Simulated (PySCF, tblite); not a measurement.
# H7NF4, a solvent cluster as drawn: NMR shifts, interaction energy, spin-spin couplings and core binding energies

Wanted: the NMR shifts, interaction energy, spin-spin couplings and core binding energies for `N` with 4 × `F`.

Programs: tblite 0.8.0 and PySCF 2.14.0. All values are calculated, for the isolated system unless a continuum is named. Atoms count from 0, parts from 1.

## 1. Starting point

12 atoms, charge 0, multiplicity 1; geometry: rigid parts in contact. Parts: 1 = atoms 0–3, `N`, charge 0; 2 = atoms 4–5, `F`, charge 0; 3 = atoms 6–7, `F`, charge 0; 4 = atoms 8–9, `F`, charge 0; 5 = atoms 10–11, `F`, charge 0.

## 2. Bringing the parts together with GFN2-xTB

What the job is given:

```
{"job": {"kind": "dock", "xc": "GFN2-xTB", "basis": "xTB"}, "charge": 0, "multiplicity": 1, "parts": [{"atoms": "0-3", "charge": 0, "multiplicity": 1}, {"atoms": "4-5", "charge": 0, "multiplicity": 1}, {"atoms": "6-7", "charge": 0, "multiplicity": 1}, {"atoms": "8-9", "charge": 0, "multiplicity": 1}, {"atoms": "10-11", "charge": 0, "multiplicity": 1}]}
N     -0.009063     0.154283    -0.306981
H     -0.127736     0.927602     0.337632
H     -0.767469    -0.507532    -0.198120
H      0.881045    -0.296739    -0.128548
F      0.167970     1.286051    -2.466569
H      0.104845     0.731171    -1.589596
F      2.870962    -0.017701    -1.100842
H      3.687631     0.263255    -1.465068
F      0.441500     3.593386    -1.565874
H      0.341711     2.781464    -2.055497
F      5.568621     0.011716    -1.576230
H      6.419136    -0.353566    -1.692124
```

With the program's defaults for keys left out, this is: GFN2-xTB search for minima from random contacts, gas phase.

Run with:

```sh
$ OMP_NUM_THREADS=1 python cluster_run.py task.json out
```

This one command runs all jobs of the session in turn.

Output:

```text
step      E/eV     max force
  0    -690.38242    0.116
  1    -690.38304    0.106
  2    -690.38651    0.139
  3    -690.38782    0.142
  4    -690.38976    0.112
  5    -690.39141    0.145
  6    -690.39351    0.133
  7    -690.39519    0.130
  8    -690.39689    0.133
  9    -690.39892    0.241
 10    -690.40162    0.293
 11    -690.40455    0.225
 12    -690.40667    0.132
 13    -690.40809    0.120
 14    -690.41009    0.216
 15    -690.41387    0.345
 16    -690.41898    0.362
 17    -690.42303    0.196
 18    -690.42490    0.170
 19    -690.42617    0.158
 20    -690.42740    0.160
 21    -690.43176    0.129
 22    -690.43341    0.118
 23    -690.43520    0.112
 24    -690.43643    0.106
 25    -690.43810    0.129
 26    -690.43949    0.081
 27    -690.44062    0.113
 28    -690.44156    0.100
 29    -690.44301    0.114
 30    -690.44532    0.172
 31    -690.44820    0.187
 32    -690.45046    0.156
 33    -690.45168    0.069
 34    -690.45223    0.062
 35    -690.45264    0.087
 36    -690.45325    0.092
 37    -690.45455    0.111
 38    -690.45648    0.094
 39    -690.45782    0.103
 40    -690.45847    0.125
 41    -690.45943    0.131
 42    -690.46061    0.118
 43    -690.46439    0.223
 44    -690.46519    0.108
 45    -690.46637    0.121
 46    -690.46720    0.203
 47    -690.46828    0.196
 48    -690.47030    0.244
 49    -690.47252    0.139
 50    -690.47194    0.563
 51    -690.47498    0.086
 52    -690.47584    0.075
 53    -690.47660    0.365
 54    -690.47758    0.042
 55    -690.47787    0.059
 56    -690.47823    0.140
 57    -690.47850    0.090
 58    -690.47964    0.055
 59    -690.48076    0.220
 60    -690.48202    0.086
 61    -690.48230    0.078
 62    -690.48239    0.026
 63    -690.48246    0.021
 64    -690.48264    0.031
 65    -690.48288    0.049
 66    -690.48322    0.056
 67    -690.48352    0.040
 68    -690.48368    0.060
 69    -690.48377    0.072
 70    -690.48390    0.039
 71    -690.48406    0.031
 72    -690.48414    0.029
 73    -690.48427    0.050
 74    -690.48447    0.080
 75    -690.48487    0.093
 76    -690.48545    0.134
 77    -690.48601    0.089
 78    -690.48642    0.093
 79    -690.48644    0.145
 80    -690.48688    0.057
 81    -690.48706    0.029
 82    -690.48729    0.023
 83    -690.48752    0.032
 84    -690.48799    0.075
 85    -690.48844    0.094
 86    -690.48914    0.052
 87    -690.48953    0.040
 88    -690.48966    0.062
 89    -690.48975    0.057
 90    -690.48988    0.024
 91    -690.49005    0.029
 92    -690.49021    0.039
 93    -690.49035    0.039
 94    -690.49063    0.059
 95    -690.49111    0.082
 96    -690.49198    0.078
 97    -690.49283    0.056
 98    -690.49313    0.107
 99    -690.49352    0.100
100    -690.49380    0.073
101    -690.49456    0.059
102    -690.49481    0.085
103    -690.49518    0.055
104    -690.49560    0.071
105    -690.49630    0.110
106    -690.49675    0.114
107    -690.49756    0.187
108    -690.49804    0.103
109    -690.49835    0.063
110    -690.49863    0.033
111    -690.49881    0.033
112    -690.49895    0.032
113    -690.49907    0.048
114    -690.49930    0.064
115    -690.49967    0.082
116    -690.50014    0.060
117    -690.50055    0.079
118    -690.50099    0.066
119    -690.50135    0.065
120    -690.50187    0.062
121    -690.50244    0.043
122    -690.50287    0.054
123    -690.50325    0.058
124    -690.50357    0.093
125    -690.50408    0.070
126    -690.50487    0.051
127    -690.50541    0.172
128    -690.50631    0.140
129    -690.50756    0.112
130    -690.50946    0.152
131    -690.51180    0.227
132    -690.51627    0.397
133    -690.51883    0.490
134    -690.52611    0.425
135    -690.53708    0.440
136    -690.54656    0.524
137    -690.56296    0.493
138    -690.56466    0.516
139    -690.57870    0.693
140    -690.59227    0.318
141    -690.60156    0.224
142    -690.61562    0.471
143    -690.60817    0.880
144    -690.62706    0.264
145    -690.63121    0.334
146    -690.63612    0.399
147    -690.64680    0.434
148    -690.65027    0.474
149    -690.65632    0.346
150    -690.66599    0.319
151    -690.67947    0.321
152    -690.68891    0.754
153    -690.70594    0.574
154    -690.71740    0.253
155    -690.72917    0.380
156    -690.74015    0.359
157    -690.74601    0.155
158    -690.74828    0.166
159    -690.74950    0.135
160    -690.75058    0.083
161    -690.75191    0.179
162    -690.75292    0.140
163    -690.75418    0.130
164    -690.75737    0.121
165    -690.75969    0.122
166    -690.76629    0.200
167    -690.77701    0.353
168    -690.79180    0.575
169    -690.81755    0.537
170    -690.83098    0.470
171    -690.85685    0.906
172    -690.87812    0.497
173    -690.90924    0.452
174    -690.93498    0.546
175    -690.94869    0.409
176    -690.95617    0.303
177    -690.96196    0.209
178    -690.96913    0.229
179    -690.97523    0.200
180    -690.98073    0.209
181    -690.98591    0.204
182    -690.99069    0.273
183    -690.99615    0.382
184    -691.00350    0.286
185    -691.01393    0.249
186    -691.02415    0.344
187    -691.03171    0.377
188    -691.04096    0.393
189    -691.05350    0.266
190    -691.05765    0.361
191    -691.05832    0.582
192    -691.06799    0.172
193    -691.07073    0.161
194    -691.07799    0.273
195    -691.08454    0.302
196    -691.09413    0.404
197    -691.10057    0.372
198    -691.10949    0.369
199    -691.12283    0.312
200    -691.12337    0.377
201    -691.12337    0.377
202    -691.14804    0.306
203    -691.15086    0.084
204    -691.15225    0.026
205    -691.15249    0.049
206    -691.15258    0.008

distinct minima (kcal/mol above the one taken): 0.00 7.80 9.93
by PBE0-D3(BJ)/def2-SVP single points: 0.00 14.13 21.63
binding energy -51.235 kcal/mol
```

Relaxation path:

| step | energy from step 0 (eV) | largest force (eV/Å) |
| --- | --- | --- |
| 0 | 0.0000 | 0.1155 |
| 8 | -0.0145 | 0.1327 |
| 16 | -0.0366 | 0.3623 |
| 24 | -0.0540 | 0.1060 |
| 32 | -0.0680 | 0.1561 |
| 40 | -0.0761 | 0.1247 |
| 48 | -0.0879 | 0.2449 |
| 56 | -0.0958 | 0.1403 |
| 64 | -0.1002 | 0.0309 |
| 72 | -0.1017 | 0.0299 |
| 80 | -0.1045 | 0.0573 |
| 88 | -0.1072 | 0.0622 |
| 96 | -0.1096 | 0.0787 |
| 104 | -0.1132 | 0.0712 |
| 112 | -0.1165 | 0.0320 |
| 120 | -0.1195 | 0.0615 |
| 128 | -0.1239 | 0.1406 |
| 136 | -0.1641 | 0.5239 |
| 144 | -0.2446 | 0.2637 |
| 152 | -0.3065 | 0.7534 |
| 160 | -0.3682 | 0.0827 |
| 168 | -0.4094 | 0.5756 |
| 176 | -0.5738 | 0.3027 |
| 184 | -0.6211 | 0.2869 |
| 192 | -0.6856 | 0.1718 |
| 200 | -0.7409 | 0.3764 |
| 206 | -0.7702 | 0.0073 |

Distances of close pairs at the start and the end, largest changes first:

| bond | before (Å) | after (Å) | change (Å) |
| --- | --- | --- | --- |
| F4–H5 | 1.040 | 1.472 | +0.433 |
| N0–H5 | 1.411 | 1.084 | -0.326 |
| F10–H11 | 0.933 | 1.008 | +0.075 |
| F6–H7 | 0.937 | 0.970 | +0.032 |
| N0–H3 | 1.014 | 1.032 | +0.018 |
| F8–H9 | 0.953 | 0.967 | +0.013 |
| N0–H1 | 1.014 | 1.024 | +0.010 |
| N0–H2 | 1.012 | 1.016 | +0.003 |

Bonds of the start that broke: F4–H5.

Bonds that formed: N0–H5.

Contacts between the parts in the structure taken on (a selection, picked against the atoms' radii; other short pairs can be missing):

| atoms | distance (Å) | kind (by distance and angle) | angle (°) |
| --- | --- | --- | --- |
| N0···H5 | 1.08 | bonding distance | – |
| H11···F4 | 1.35 | hydrogen bond | 162 |
| H7···F10 | 1.50 | hydrogen bond | 156 |
| H9···F4 | 1.54 | hydrogen bond | 150 |
| H3···F6 | 1.77 | hydrogen bond | 149 |

Minima and a leading contact of each: 0.00 kcal/mol, N0···H5 1.08 Å (bond); 7.80 kcal/mol, N0···H7 1.12 Å (bond); 9.93 kcal/mol, H5···N0 1.42 Å (hydrogen bond).

## 3. Relaxing the molecule at PBE0-D3(BJ)/def2-SVPD

What the job is given:

```
{"job": {"xc": "PBE0", "basis": "def2-SVPD", "d3": "d3bj", "grid": 2, "kind": "geom", "shake": 0.01}, "charge": 0, "multiplicity": 1, "parts": [{"atoms": "0-3", "charge": 0, "multiplicity": 1}, {"atoms": "4-5", "charge": 0, "multiplicity": 1}, {"atoms": "6-7", "charge": 0, "multiplicity": 1}, {"atoms": "8-9", "charge": 0, "multiplicity": 1}, {"atoms": "10-11", "charge": 0, "multiplicity": 1}]}
N      0.576727     0.386286    -0.516197
H      0.418746     1.272453     0.008725
H     -0.340842    -0.090383    -0.642659
H      1.307028    -0.181975    -0.082346
F      1.705522     1.381314    -2.567191
H      0.951661     0.729577    -1.481315
F      2.881433    -0.941259    -0.157210
H      3.403196    -0.623557    -0.922598
F      0.891147     3.074139    -0.996214
H      1.294192     2.650669    -1.779302
F      3.634496     0.145553    -2.171956
H      2.894265     0.742339    -2.482145
```

Output:

```text
step   0  E = -457.65664588  max force = 0.029826
step   1  E = -457.66055565  max force = 0.006554
step   2  E = -457.65820132  max force = 0.010622
step   3  E = -457.66105016  max force = 0.004333
step   4  E = -457.66127423  max force = 0.002604
step   5  E = -457.66129039  max force = 0.002345
step   6  E = -457.66136494  max force = 0.000630
step   7  E = -457.66133167  max force = 0.001991
step   8  E = -457.66136960  max force = 0.000766
step   9  E = -457.66137848  max force = 0.000442
optimisation converged
```

Wall time 97 s (1 thread of Arm Neoverse V1, shared host); peak memory 0.82 GiB.

Relaxation path: (the energy doesn't fall at every step)

| step | energy from step 0 (eV) | largest force component (eV/Å) |
| --- | --- | --- |
| 0 | 0.0000 | 1.5337 |
| 1 | -0.1064 | 0.3370 |
| 2 | -0.0423 | 0.5462 |
| 3 | -0.1198 | 0.2228 |
| 4 | -0.1259 | 0.1339 |
| 5 | -0.1264 | 0.1206 |
| 6 | -0.1284 | 0.0324 |
| 7 | -0.1275 | 0.1024 |
| 8 | -0.1285 | 0.0394 |
| 9 | -0.1288 | 0.0227 |

Close pairs (by a distance rule), those that changed most:

| bond | before (Å) | after (Å) | change (Å) |
| --- | --- | --- | --- |
| N0–H2 | 1.042 | 1.017 | -0.025 |
| F10–H11 | 1.000 | 1.022 | +0.021 |
| N0–H1 | 1.042 | 1.024 | -0.018 |
| N0–H5 | 1.091 | 1.073 | -0.018 |
| N0–H3 | 1.022 | 1.039 | +0.017 |
| F8–H9 | 0.977 | 0.961 | -0.016 |
| F6–H7 | 0.979 | 0.975 | -0.004 |

The final coordinates are the input of the step that follows.

| at the end point | value |
| --- | --- |
| point group (found at 0.08 Å tolerance) | C1 |
| rotational constants (GHz, main isotopes) | 3.419, 1.839, 1.402 |
| dipole moment (D) | 5.55 |

Contacts at the end point (a selection, picked against the atoms' radii; other short pairs can be missing):

| atoms | distance (Å) | kind (by distance and angle) | angle (°) |
| --- | --- | --- | --- |
| N0···H5 | 1.07 | bonding distance | – |
| H11···F4 | 1.31 | hydrogen bond | 170 |
| H7···F10 | 1.45 | hydrogen bond | 168 |
| H9···F4 | 1.52 | hydrogen bond | 159 |
| H3···F6 | 1.71 | hydrogen bond | 154 |

Against the parts relaxed at this level the binding energy is -57.59 kcal/mol, without counterpoise. A hydrogen has moved between the parts, so this holds the energy of that transfer.

## 4. Shielding tensors: PBE0/pcSseg-2

What the job is given:

```
{"job": {"kind": "nmr", "xc": "PBE0", "basis": "pcSseg-2"}, "charge": 0, "multiplicity": 1, "parts": [{"atoms": "0-3", "charge": 0, "multiplicity": 1}, {"atoms": "4-5", "charge": 0, "multiplicity": 1}, {"atoms": "6-7", "charge": 0, "multiplicity": 1}, {"atoms": "8-9", "charge": 0, "multiplicity": 1}, {"atoms": "10-11", "charge": 0, "multiplicity": 1}]}
N      0.564290     0.388220    -0.495613
H      0.467006     1.279524    -0.000990
H     -0.309022    -0.132786    -0.485493
H      1.348344    -0.170079    -0.104087
F      1.655393     1.320125    -2.594238
H      0.872492     0.662169    -1.486197
F      2.907139    -0.878611    -0.134738
H      3.301177    -0.515764    -0.949917
F      1.008004     3.089660    -1.046270
H      1.345941     2.559073    -1.772644
F      3.620246     0.152226    -2.191340
H      2.802812     0.708596    -2.448239
```

With the program's defaults for keys left out, this is: GIAO PBE0/pcSseg-2 NMR shielding, non-relativistic, gas phase.

Output:

```text
coarse grid: 9752 points
cycle   1  E = -458.0404573751  dE = -1.349e-01  |g| = 1.000e+00  |ddm| = 1.730e+00
cycle   2  E = -457.9187959280  dE =  1.217e-01  |g| = 1.397e+00  |ddm| = 1.021e+00
cycle   3  E = -458.1907887162  dE = -2.720e-01  |g| = 8.766e-02  |ddm| = 6.083e-01
cycle   4  E = -458.1915526457  dE = -7.639e-04  |g| = 5.358e-02  |ddm| = 5.408e-02
cycle   5  E = -458.1919693552  dE = -4.167e-04  |g| = 8.758e-03  |ddm| = 2.253e-02
cycle   6  E = -458.1919781989  dE = -8.844e-06  |g| = 3.372e-03  |ddm| = 4.233e-03
cycle   7  E = -458.1919800958  dE = -1.897e-06  |g| = 3.002e-04  |ddm| = 1.432e-03
final grid: 95016 points
cycle   8  E = -458.1743646187  dE = -1.937e-04  |g| = 7.386e-03  |ddm| = 3.185e-02
cycle   9  E = -458.1743618443  dE =  2.774e-06  |g| = 8.324e-03  |ddm| = 6.456e-03
cycle  10  E = -458.1743738302  dE = -1.199e-05  |g| = 4.959e-04  |ddm| = 3.369e-03
cycle  11  E = -458.1743738490  dE = -1.879e-08  |g| = 3.404e-04  |ddm| = 2.985e-04
cycle  12  E = -458.1743738642  dE = -1.520e-08  |g| = 7.730e-05  |ddm| = 1.463e-04
cycle  13  E = -458.1743738650  dE = -7.686e-10  |g| = 2.194e-05  |ddm| = 3.571e-05
converged SCF energy = -458.1743738650

GIAO shielding tensors (ppm)
atom      isotropic    diamagn.    paramagn.     s11        s22        s33       span
  0 N      226.997     313.053     -86.056    221.154    227.210    232.628     11.474
  1 H       26.691      29.139      -2.448     19.244     23.992     36.839     17.595
  2 H       28.687      31.086      -2.399     23.046     23.686     39.330     16.284
  3 H       22.833      26.903      -4.071     11.883     15.831     40.784     28.901
  4 F      312.908     479.241    -166.332    267.468    316.126    355.132     87.663
  5 H       18.186      23.648      -5.462      5.945      7.267     41.347     35.402
  6 F      367.899     470.278    -102.379    313.505    369.325    420.868    107.363
  7 H       19.238      25.535      -6.297      3.510      7.800     46.404     42.894
  8 F      384.352     470.251     -85.898    334.401    360.923    457.733    123.332
  9 H       21.347      26.872      -5.525      6.405     10.998     46.638     40.233
 10 F      360.485     470.819    -110.334    299.892    357.965    423.598    123.705
 11 H       15.650      22.895      -7.245     -1.888      1.865     46.973     48.861

== part 1 alone, relaxed ==
coarse grid: 2928 points
cycle   1  E = -56.4854200894  dE = -9.864e-02  |g| = 3.738e-01  |ddm| = 1.072e+00
cycle   2  E = -56.4618338173  dE =  2.359e-02  |g| = 5.060e-01  |ddm| = 5.351e-01
cycle   3  E = -56.5162561362  dE = -5.442e-02  |g| = 1.746e-02  |ddm| = 2.974e-01
cycle   4  E = -56.5163103598  dE = -5.422e-05  |g| = 3.059e-03  |ddm| = 1.553e-02
cycle   5  E = -56.5163119710  dE = -1.611e-06  |g| = 2.701e-04  |ddm| = 2.091e-03
final grid: 27112 points
cycle   6  E = -56.5163882613  dE = -1.809e-05  |g| = 5.455e-03  |ddm| = 8.849e-03
cycle   7  E = -56.5163833543  dE =  4.907e-06  |g| = 7.392e-03  |ddm| = 5.734e-03
cycle   8  E = -56.5163943047  dE = -1.095e-05  |g| = 1.117e-04  |ddm| = 3.522e-03
cycle   9  E = -56.5163943069  dE = -2.203e-09  |g| = 3.185e-05  |ddm| = 7.839e-05
cycle  10  E = -56.5163943071  dE = -2.299e-10  |g| = 3.090e-06  |ddm| = 4.916e-05
converged SCF energy = -56.5163943071

GIAO shielding tensors (ppm)
atom      isotropic    diamagn.    paramagn.     s11        s22        s33       span
  0 N      262.495     315.192     -52.696    229.863    278.810    278.813     48.949
  1 H       31.486      31.343       0.143     25.803     26.585     42.069     16.265
  2 H       31.486      31.347       0.139     25.803     26.585     42.069     16.265
  3 H       31.486      31.341       0.144     25.803     26.585     42.069     16.265

== part 2 alone, relaxed ==
coarse grid: 1712 points
cycle   1  E = -100.3581155877  dE = -3.814e-02  |g| = 4.992e-01  |ddm| = 6.681e-01
cycle   2  E = -100.3253438942  dE =  3.277e-02  |g| = 7.165e-01  |ddm| = 4.654e-01
cycle   3  E = -100.3976872912  dE = -7.234e-02  |g| = 2.269e-02  |ddm| = 2.548e-01
cycle   4  E = -100.3977566643  dE = -6.937e-05  |g| = 4.241e-03  |ddm| = 9.337e-03
cycle   5  E = -100.3977584788  dE = -1.814e-06  |g| = 2.701e-04  |ddm| = 1.312e-03
final grid: 16976 points
cycle   6  E = -100.3941208713  dE = -2.789e-05  |g| = 3.741e-03  |ddm| = 7.965e-03
cycle   7  E = -100.3941195438  dE =  1.328e-06  |g| = 4.807e-03  |ddm| = 2.651e-03
cycle   8  E = -100.3941226324  dE = -3.089e-06  |g| = 1.826e-04  |ddm| = 1.591e-03
cycle   9  E = -100.3941226363  dE = -3.940e-09  |g| = 1.524e-05  |ddm| = 6.191e-05
cycle  10  E = -100.3941226363  dE = -2.905e-11  |g| = 2.935e-06  |ddm| = 6.389e-06
converged SCF energy = -100.3941226363

GIAO shielding tensors (ppm)
atom      isotropic    diamagn.    paramagn.     s11        s22        s33       span
  0 F      410.886     463.822     -52.936    375.522    375.522    481.614    106.092
  1 H       29.189      29.665      -0.476     21.753     21.753     44.061     22.309
```

Run time: 30 s. Hardware: 1 thread of Arm Neoverse V1, shared host; peak memory 1.1 GiB.

No reference compound was run at this level, so shieldings alone are listed. Each atom is listed at this fixed geometry, with no averaging over motion; a spectrum would average atoms that exchange fast.

| atoms | σ (ppm) |
| --- | --- |
| H11 | 15.65 |
| H5 | 18.19 |
| H7 | 19.24 |
| H9 | 21.35 |
| H3 | 22.83 |
| H1 | 26.69 |
| H2 | 28.69 |
| N0 | 227.0 |
| F4 | 312.9 |
| F10 | 360.5 |
| F6 | 367.9 |
| F8 | 384.4 |

The run also stored atomic charges by several schemes (e):

| atoms | Mulliken | IAO | Hirshfeld | ESP fit |
| --- | --- | --- | --- | --- |
| N0 | -0.07 | -0.53 | -0.09 | -0.79 |
| F4 | -0.57 | -0.56 | -0.24 | -0.54 |
| F6 | -0.39 | -0.51 | -0.21 | -0.46 |
| F8 | -0.39 | -0.53 | -0.25 | -0.47 |
| F10 | -0.41 | -0.48 | -0.20 | -0.45 |

(Continued in part 2 of 4.)
